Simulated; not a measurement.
A made-up structure of CH2OS2, singlet:

| atom | x (Å) | y (Å) | z (Å) |
| --- | --- | --- | --- |
| O1 | 0.7549 | -0.8343 | 0.1599 |
| C2 | 1.1901 | -1.9392 | 0.2275 |
| S3 | -0.5777 | -0.3936 | -0.9479 |
| S4 | -0.7604 | 1.6023 | -0.5675 |
| H5 | 1.0633 | -0.0721 | 0.6745 |
| H6 | -1.7141 | 1.5283 | 0.3802 |

It is relaxed with PBE-D4/def2-SVP and then PBE0-D4/def2-TZVP. Atoms count as bonded within 1.22 times the sum of their covalent radii (H–H: 0.88 Å). The end point is not checked to be a true minimum.

Problem. Does its bonding change? (Judge from chemistry; the calculation decides.)

Solution. Computed: Yes. Formed: S4–H5; broken: O1–S3, O1–H5.

Where it ends: The first stage lowers the energy by 5.26 eV in 43 steps. It ends as a complex of H₂S₂ ([S][SH2]) + CO:
| atom | x (Å) | y (Å) | z (Å) |
| --- | --- | --- | --- |
| O1 | 1.4017 | -1.1914 | 0.8595 |
| C2 | 1.1194 | -2.0266 | 0.1542 |
| S3 | -0.9603 | -0.3132 | -1.5871 |
| S4 | -0.5566 | 1.2506 | -0.4705 |
| H5 | 0.4144 | 0.8791 | 0.4201 |
| H6 | -1.4626 | 1.2930 | 0.5506 |

Labels in which every atom is bracketed show which atoms are joined, not bond orders.

For scale, one of the runs: PBE0-D4/def2-TZVP relaxation, 148 basis functions, launched by `dft run in.yaml --threads 2 --pin off --events-out ev --progress --plain --max-ram 4352MiB`. Hardware: 2 CPU threads of an Arm Neoverse V2, shared host. Wall time about 43 s.
